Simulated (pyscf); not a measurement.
Thermochemistry of product channels of H₃C–CH₂–Zn–OH + H• on the doublet surface, in eV, from ωB97M-D3(BJ)/def2-TZVP energies (ideal gas, 1 atm, RRHO with modes under 100 cm⁻¹ raised to 100, one conformer, R ln 2 for chiral ones without a mode under 150 cm⁻¹). PySCF, gas phase, ωB97X-D3(BJ)/def2-SVP geometries.

| products | ΔE | ΔH(298 K) | ΔG(298 K) | ΔG(1200 K) |
|---|---|---|---|---|
| CH₄ + •H₂C–Zn–OH | -0.95 | -0.88 | -1.01 | -1.32 |
| H₃C–CH₃ + [HO–Zn]• | -1.65 | -1.45 | -1.53 | -1.57 |

The geometry of H₃C–CH₂–Zn–OH keeps one small imaginary mode (26i cm⁻¹), so it is not a strict minimum, and the ΔG values are less certain for it, most of all at 1200 K. These are energies of the channels, which say nothing of barriers. Elements up to Kr have no core potential and no relativistic terms here.
